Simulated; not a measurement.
Born–Oppenheimer molecular dynamics of CH$_{5}$B (7 atoms, charge 0, multiplicity 1). It starts from a relaxed structure.

Theory: RKS PBE0-D4/def2-SVP.

| Item | Value |
| --- | --- |
| ensemble | NVT, Langevin thermostat |
| time step | 1 fs |
| steps asked | 500 |
| set temperature | 2000 K |
| friction | 0.02 /fs |
| seed | 268137 |

First frame:

```xyz
7
Properties=species:S:1:pos:R:3
B 0.021 0.015 -0.012
H 0.003 -0.038 1.198
C 1.364 0.073 -0.789
H 1.614 -1.003 -0.918
H 1.304 0.492 -1.804
H 2.207 0.513 -0.237
H -1.038 -0.053 -0.599
```

Question: What does the run give?

Answer: All steps were run.

```json
{
 "steps done": "500",
 "time covered": "500 fs",
 "mean temperature over the second half": "1867 K",
 "spread of the potential energy over the second half": "49.6 meV per atom",
 "mean potential energy of the second half above the start": "168.1 meV per atom"
}
```

A run of 0.5 ps of so small a system gives no equilibrium averages.

Question: What happens to the structure?

Answer: The same pairs are bonded in the first frame and the last. Pairs count as bonded within 1.25 times the sum of covalent radii (0.12 Å more for H–H). Another seed would give other details.

Question: How do temperature and energy run in time?

Answer: 
| time (fs) | T (K) | potential energy less start (eV) |
| --- | --- | --- |
| 0 | 1714 | 0.000 |
| 16 | 1328 | 0.610 |
| 32 | 1273 | 1.665 |
| 48 | 932 | 0.885 |
| 64 | 1243 | 0.822 |
| 80 | 1411 | 1.199 |
| 96 | 1246 | 1.578 |
| 112 | 1361 | 1.062 |
| 128 | 1898 | 1.205 |
| 144 | 2145 | 1.156 |
| 160 | 2650 | 0.954 |
| 176 | 2180 | 0.712 |
| 192 | 2103 | 1.462 |
| 208 | 2056 | 1.371 |
| 224 | 2278 | 1.257 |
| 240 | 1862 | 1.508 |
| 256 | 2051 | 1.237 |
| 272 | 2538 | 1.053 |
| 288 | 2044 | 1.942 |
| 304 | 2062 | 1.054 |
| 320 | 1345 | 1.041 |
| 336 | 1363 | 1.358 |
| 352 | 1892 | 1.363 |
| 368 | 2371 | 0.780 |
| 384 | 2353 | 0.697 |
| 400 | 2159 | 1.045 |
| 416 | 1566 | 1.661 |
| 432 | 1409 | 0.991 |
| 448 | 1758 | 0.868 |
| 464 | 1123 | 1.244 |
| 480 | 1959 | 0.313 |
| 496 | 2181 | 1.243 |

Run time: 8 min on 1 thread of Arm Neoverse V1, on a shared host, peak memory 0.09 GiB.
